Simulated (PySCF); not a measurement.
**Atomic charges by several schemes**

2-fluoro-1-methylenecyclopropane, C4H5F.
Z-matrix (Å and degrees, PBE0-D3(BJ)/def2-SVP geometry), rows numbered from 1:
```
C 
C   1  1.3230
C   2  1.4715  1  148.71
C   2  1.4584  1  148.99  3  -173.63
F   4  1.3573  2  119.77  3  -107.64
H   1  1.0937  2  121.01  3   175.17
H   1  1.0940  2  121.29  3    -4.31
H   3  1.0964  2  116.68  4   105.73
H   3  1.0963  2  120.85  4  -106.76
H   4  1.0969  2  119.76  3   107.54
```

Density: PBE0/pcSseg-1 (PySCF); schemes: Mulliken, IAO, Hirshfeld and ESP-fitted. Geometry: PBE0-D3(BJ)/def2-SVP; no solvent, vibrations or thermal averaging.

Q: At which atom do the 4 schemes differ most?

A: At C1: from -0.530 (ESP-fitted) to -0.090 e (Hirshfeld), 0.440 e apart.

Q: For which atoms does the sign change between the 4 schemes (beyond +0.03 e in one, beyond −0.03 e in another)?

A: C2. Atomic charges aren't observables, and each scheme defines them in its own way.

Q: Which atoms carry the highest charge in the Mulliken, IAO, Hirshfeld and ESP-fitted schemes?

A: The schemes don't all agree: Mulliken C4 (+0.207); IAO H8 (+0.168); Hirshfeld H8 (+0.058); ESP-fitted H7 (+0.213).

Q: Tabulate the Mulliken, IAO, Hirshfeld and ESP-fitted charges.

A: In e:

| atom | environment | Mulliken | IAO | Hirshfeld | ESP-fitted |
| --- | --- | --- | --- | --- | --- |
| C1 | terminal =CH2 carbon | -0.119 | -0.300 | -0.090 | -0.530 |
| C2 | fully substituted alkene carbon | -0.259 | -0.020 | -0.020 | +0.175 |
| C3 | allylic carbon | -0.217 | -0.321 | -0.097 | -0.412 |
| C4 | sp3 C–F carbon | +0.207 | +0.153 | +0.043 | +0.101 |
| F5 | alkyl fluorine | -0.304 | -0.302 | -0.113 | -0.198 |
| H6 | vinylic hydrogen | +0.131 | +0.158 | +0.053 | +0.203 |
| H7 | vinylic hydrogen | +0.128 | +0.156 | +0.052 | +0.213 |
| H8 | methylene hydrogen | +0.161 | +0.168 | +0.058 | +0.191 |
| H9 | methylene hydrogen | +0.152 | +0.159 | +0.057 | +0.156 |
| H10 | methine hydrogen | +0.119 | +0.148 | +0.055 | +0.102 |

Mean size of the charges over all atoms: ESP-fitted 0.228 e, IAO 0.189 e, Mulliken 0.180 e, Hirshfeld 0.064 e. Each set sums to the total charge, 0, to within 0.001 e. The ESP scheme is a least-squares fit of atom-centred charges to the potential on four shells outside the van der Waals surface, with the total charge fixed.

Q: How many electrons does the ESP-fitted scheme count on F5?

A: Z − q = 9 − (-0.198) = 9.198.

Q: How closely do the schemes follow one another over all atoms?

A: Correlation coefficient and root-mean-square difference: IAO with Hirshfeld 0.99, 0.140 e; IAO with ESP-fitted 0.92, 0.110 e; Mulliken with Hirshfeld 0.90, 0.131 e; Hirshfeld with ESP-fitted 0.87, 0.205 e; Mulliken with IAO 0.87, 0.103 e; Mulliken with ESP-fitted 0.62, 0.208 e.

Cost: the PBE0/pcSseg-1 NMR shielding run behind this (10 atoms in its input) took 6.6 s on one thread (processor not recorded).
